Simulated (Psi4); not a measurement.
**C3H6F2 (1,3-difluoropropane) at BHLYP/cc-pVDZ**

Aim: the vertical singlet–triplet gap of C3H6F2 (1,3-difluoropropane) at BHLYP/cc-pVDZ, from 2 runs. Input form: a Python script.

The calculation is run with Psi4 1.11.

1 further run of the same task is left out (set aside as unsound or not needed).

## (1) The system as given

The species is C3H6F2 (11 atoms), meant as a singlet with charge 0. SMILES: `FCCCF`. Geometry: relaxed at PBE0-D4/def2-TZVP. This is one conformer, not always the lowest.

Bond lengths: F1–C2 1.383 Å, C2–C3 1.509 Å, C3–C4 1.507 Å, C4–F5 1.386 Å, C2–H6 1.096 Å, C2–H7 1.093 Å, C3–H8 1.093 Å, C3–H9 1.095 Å, C4–H10 1.095 Å, C4–H11 1.093 Å. Some angles: F1–C2–C3 109.8°, C2–C3–C4 112.4°, C3–C4–F5 110.3°, F1–C2–H6 107.7°, F1–C2–H7 107.9°, C3–C2–H6 111.1°, C3–C2–H7 111.3°, C2–C3–H8 109.6°, C2–C3–H9 109.3°, C4–C3–H8 109.6°.

## (2) Energy and gradient at BHLYP/cc-pVDZ

File run.py:

```python
import psi4

psi4.set_memory(1600000000)
psi4.set_num_threads(1)
psi4.set_output_file('psi4.out', False)

mol = psi4.geometry("""
0 1
F     -1.964400     1.432700    -0.107100
C     -0.715300     1.000700     0.300600
C     -0.375000    -0.298800    -0.387800
C      0.967500    -0.838200     0.034700
F      1.975600     0.040200    -0.331200
H     -0.744500     0.875300     1.388600
H      0.008000     1.781800     0.054100
H     -0.388200    -0.154300    -1.471600
H     -1.138100    -1.046200    -0.147100
H      1.026200    -0.968100     1.120800
H      1.173400    -1.798000    -0.445900
symmetry c1
no_reorient
no_com
""")

psi4.set_options({
    'basis': 'cc-pVDZ',
    'puream': True,
    'e_convergence': 1e-09,
    'd_convergence': 1e-08,
    'scf_type': 'pk',
    'dft_radial_points': 99,
    'dft_spherical_points': 590,
})

result, w = psi4.gradient('BHHLYP', return_wfn=True)
psi4.oeprop(w, 'LOWDIN_CHARGES', 'MULLIKEN_CHARGES', 'MAYER_INDICES', title='BHHLYP')
print('gradient / Eh bohr^-1')
print(result.np.round(6))
print(f'energy = {w.energy():.10f} Eh')
```

Command:

```bash
$ python run.py
```

psi4.out, shortened:

```text
[...]
  Running in c1 symmetry.
[...]
  Nuclear repulsion =  184.503528916065221
[...]
  Multiplicity = 1
[...]
  Nalpha       = 21
  Nbeta        = 21
[...]
    Number of basis functions: 100
[...]
   @RKS iter   1:  -317.34693025325072   -4.90174e-01   4.87296e-03 DIIS/ADIIS
[...]
   @RKS iter  11:  -317.46667026354163   -2.61480e-12   5.16210e-09 DIIS
[...]
    Orbital Energies [Eh]
    ---------------------
    Doubly Occupied:
       1A    -25.296958     2A    -25.289765     3A    -10.677903
       4A    -10.669402     5A    -10.606127     6A     -1.350752
       7A     -1.343906     8A     -0.917643     9A     -0.795239
      10A     -0.707574    11A     -0.599384    12A     -0.593226
      13A     -0.573211    14A     -0.563542    15A     -0.534619
      16A     -0.512897    17A     -0.471959    18A     -0.438756
      19A     -0.415707    20A     -0.403886    21A     -0.395598
[...]
  @RKS Final Energy:  -317.46667026354163
   => Energetics <=
    Nuclear Repulsion Energy =            184.5035289160652212
    One-Electron Energy =                -802.9164166730606667
    Two-Electron Energy =                 321.3980383877284908
    DFT Exchange-Correlation Energy =     -20.4518208942746469
    Empirical Dispersion Energy =           0.0000000000000000
    VV10 Nonlocal Energy =                  0.0000000000000000
    Total Energy =                       -317.4666702635416300
[...]
 Multipole Moments:
 ------------------------------------------------------------------------------------
     Multipole            Electronic (a.u.)      Nuclear  (a.u.)        Total (a.u.)
 ------------------------------------------------------------------------------------
 L = 1.  Multiply by 2.5417464519 to convert [e a0] to [Debye]
 Dipole X            :          1.4168455           -1.3212965            0.0955489
 Dipole Y            :        -21.7317723           21.0303841           -0.7013882
 Dipole Z            :          7.4303371           -7.1068820            0.3234551
 Magnitude           :                                                    0.7782662
[...]
  -Total Gradient:
     Atom            X                  Y                   Z
    ------   -----------------  -----------------  -----------------
       1       -0.003319239670     0.001934256700    -0.000699768963
       2        0.003481849790    -0.002079957507     0.001190496669
       3       -0.000705575202    -0.000347076224    -0.001322402289
       4       -0.002622698103    -0.001241637489     0.001264492090
       5        0.003319090471     0.000973488774    -0.000876419998
       6       -0.000288495830    -0.000071017442     0.000126922460
       7       -0.000665900896     0.000723971840    -0.000135531836
       8        0.000046790496    -0.000236234249     0.000477751157
       9        0.000641348273     0.000017450602     0.000100606459
      10        0.000085472737     0.000249147877     0.000084874440
      11        0.000032746605     0.000078079669    -0.000209236204
[...]
  Mulliken Charges: (a.u.)
   Center  Symbol    Alpha    Beta     Spin     Total
       1     F     4.64536  4.64536  0.00000 -0.29072
       2     C     2.86740  2.86740  0.00000  0.26521
       3     C     3.05442  3.05442  0.00000 -0.10885
       4     C     2.87763  2.87763  0.00000  0.24474
       5     F     4.64575  4.64575  0.00000 -0.29150
       6     H     0.49058  0.49058  0.00000  0.01884
       7     H     0.48264  0.48264  0.00000  0.03471
       8     H     0.47798  0.47798  0.00000  0.04404
       9     H     0.48400  0.48400  0.00000  0.03199
      10     H     0.48855  0.48855  0.00000  0.02291
      11     H     0.48569  0.48569  0.00000  0.02862
[...]
```

On the terminal:

```text
gradient / Eh bohr^-1
[[-3.319e-03  1.934e-03 -7.000e-04]
 [ 3.482e-03 -2.080e-03  1.190e-03]
 [-7.060e-04 -3.470e-04 -1.322e-03]
 [-2.623e-03 -1.242e-03  1.264e-03]
 [ 3.319e-03  9.730e-04 -8.760e-04]
 [-2.880e-04 -7.100e-05  1.270e-04]
 [-6.660e-04  7.240e-04 -1.360e-04]
 [ 4.700e-05 -2.360e-04  4.780e-04]
 [ 6.410e-04  1.700e-05  1.010e-04]
 [ 8.500e-05  2.490e-04  8.500e-05]
 [ 3.300e-05  7.800e-05 -2.090e-04]]
energy = -317.4666702635 Eh
```

It took 37 s on 1 thread of Intel Xeon Platinum 8488C (Sapphire Rapids), shared host; peak memory 0.85 GiB.

## (3) The triplet: a single-point energy at UBHLYP/cc-pVDZ

File c3h6f2.xyz:

```xyz
11
C3H6F2
F     -1.964400     1.432700    -0.107100
C     -0.715300     1.000700     0.300600
C     -0.375000    -0.298800    -0.387800
C      0.967500    -0.838200     0.034700
F      1.975600     0.040200    -0.331200
H     -0.744500     0.875300     1.388600
H      0.008000     1.781800     0.054100
H     -0.388200    -0.154300    -1.471600
H     -1.138100    -1.046200    -0.147100
H      1.026200    -0.968100     1.120800
H      1.173400    -1.798000    -0.445900
```

File run.py:

```python
import psi4

psi4.set_memory(1600000000)
psi4.set_num_threads(1)
psi4.core.set_output_file('output.dat', False)

with open('c3h6f2.xyz') as f:
    atoms = ''.join(f.readlines()[2:])
molecule = psi4.geometry('0 3\n' + atoms + 'symmetry c1')

psi4.set_options({
    'reference': 'uks',
    'puream': True,
    'e_convergence': 1e-09,
    'd_convergence': 1e-08,
    'scf_type': 'pk',
    'dft_radial_points': 99,
    'dft_spherical_points': 590,
    'maxiter': 200,
})

result, w = psi4.energy('bhhlyp/cc-pVDZ', molecule=molecule, return_wfn=True)
psi4.oeprop(w, 'WIBERG_LOWDIN_INDICES', 'DIPOLE', 'QUADRUPOLE')
print(f'bhhlyp/cc-pVDZ energy: {result:.10f} Eh')
```

Command:

```bash
$ python run.py
```

output.dat, shortened:

```text
[...]
  Running in c1 symmetry.
[...]
  Nuclear repulsion =  184.503528916065250
[...]
  Multiplicity = 3
[...]
  Nalpha       = 22
  Nbeta        = 20
[...]
    Number of basis functions: 100
[...]
   @UKS iter   1:  -316.92604782781842   -6.92916e-02   5.00003e-03 DIIS/ADIIS
[...]
   @UKS iter  36:  -317.09202272801730   -3.73461e-11   7.43315e-09 DIIS
[...]
   @S^2 Observed:                2.008122306E+00
[...]
  @UKS Final Energy:  -317.09202272801730
   => Energetics <=
    Nuclear Repulsion Energy =            184.5035289160652496
    One-Electron Energy =                -801.9756036894650606
    Two-Electron Energy =                 320.7873169122090644
    DFT Exchange-Correlation Energy =     -20.4072648668266332
    Empirical Dispersion Energy =           0.0000000000000000
    VV10 Nonlocal Energy =                  0.0000000000000000
    Total Energy =                       -317.0920227280172980
[...]
 Multipole Moments:
 ------------------------------------------------------------------------------------
     Multipole            Electronic (a.u.)      Nuclear  (a.u.)        Total (a.u.)
 ------------------------------------------------------------------------------------
 L = 1.  Multiply by 2.5417464519 to convert [e a0] to [Debye]
 Dipole X            :         -0.5812123           -0.0079578           -0.5891701
 Dipole Y            :          3.5165756           -3.7858827           -0.2693071
 Dipole Z            :         -0.9194564            1.2759935            0.3565371
 Magnitude           :                                                    0.7394366
 L = 2.  Multiply by 1.3450342976 to convert [e a0^2] to [Debye ang]
 Quadrupole XX       :       -325.6649914          299.2745380          -26.3904534
 Quadrupole XY       :        127.0565504         -126.4429836            0.6135668
[...]
```

On the terminal:

```text
bhhlyp/cc-pVDZ energy: -317.0920227280 Eh
```

It took 1.8 min on 1 thread of Intel Xeon Platinum 8488C (Sapphire Rapids), shared host; peak memory 0.84 GiB.

## (4) Outcome

Level: BHLYP/cc-pVDZ.

```
                                        quantity          value
                           singlet: total energy  -317.46667 Eh
                          singlet: dipole moment         1.98 D
                            singlet: HOMO energy      -10.76 eV
                            singlet: LUMO energy        2.52 eV
                          singlet: HOMO–LUMO gap       13.29 eV
               singlet: largest force on an atom     0.217 eV/Å
                           triplet: total energy  -317.09202 Eh
                          triplet: dipole moment         1.88 D
     triplet: HOMO energy (highest over α and β)       -1.01 eV
                                   triplet: ⟨S²⟩          2.008
vertical energy of the triplet above the singlet      10.195 eV
```

At this shape the triplet lies 10.19 eV (235 kcal/mol) above the singlet.
